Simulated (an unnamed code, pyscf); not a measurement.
C₂H₃N (SMILES [C]1CN1) [singlet] → C⁻≡N⁺–CH₃ (SMILES [C-]#[N+]C), a rearrangement on the singlet surface: C–C, H–N broken, C–H formed. Structures and frequencies: ωB97X-D3(BJ)/def2-SVP in PySCF. Wave-function energies: unnamed code, frozen core, RHF or UHF references. In kcal/mol, from the reactant's lowest minimum found.

| level | barrier | reaction energy |
|---|---|---|
| ωB97X-D3(BJ)/def2-TZVP | 30.99 | -51.38 |
| PBE/def2-TZVP | 25.28 | -48.43 |
| CCSD(T)/cc-pV(D+d)Z | 26.66 | -55.33 |
| CCSDT(Q)/cc-pV(D+d)Z | 26.39 | -55.32 |
| CCSD(T)/cc-pV(T+d)Z | 27.33 | -54.13 |
| CCSD(T)/cc-pV(Q+d)Z | 27.52 | -53.81 |

In cc-pV(D+d)Z, going from CCSD(T) to CCSDT(Q) shifts the barrier by -0.27 and the reaction energy by 0.00 kcal/mol. With HF in the quadruple-zeta basis and the correlation energy extrapolated as X⁻³ from X = 3, 4, CCSD(T) gives 27.67 and -53.63; adding the double-zeta shift gives ΔE‡ = 27.40 and ΔE = -53.63 kcal/mol, without core correlation, relativity or geometry relaxation at these levels. cyclic C₂H₃N (SMILES [C]1CN1) [singlet] lies 74.79 kcal/mol over its isomer H₃C–C≡N, and others may lie lower still (electronic energy, ωB97M-D3(BJ)). C⁻≡N⁺–CH₃ lies 22.52 kcal/mol over its isomer H₃C–C≡N, and others may lie lower still (electronic energy, ωB97M-D3(BJ)). One saddle was located; it need not be the lowest between these sides. The CCSD(T) − MP2 part came from the unnamed code, without density fitting, on the same reference.
